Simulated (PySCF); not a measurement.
One ligand Y is varied and pulled off as a radical: Cd(Cl)1–Y. Gas-phase values, no solvent. One relaxed conformer stands for each flexible species; it need not be the lowest. Multiplicities are imposed; where one is given, others were not computed. Strings in code marks are SMILES.

All values below come from B3LYP-D3(BJ)/def2-TZVP // r2SCAN-D4/def2-SVP (PySCF). B3LYP has the VWN-RPA correlation part, as in Gaussian. 

| species | charge on the central atom (Mulliken) (e) | coordination number |
|---|---|---|
| Y = OH ([Cd(Cl)(OH)]) | 0.84 | [?] |
| Y = OCH3 | 0.83 | 2 |
| Y = N(CH3)2 ([Cd(Cl)(N(CH3)2)]) | 0.69 | 2 |
| free radical OH (`[OH]`) | – | – |
| free radical OCH3 | – | – |
| free radical N(CH3)2 | – | – |

**Question.** Some entries are withheld; supply them.

**Answer.** 
- Y = OH ([Cd(Cl)(OH)]), coordination number: 2
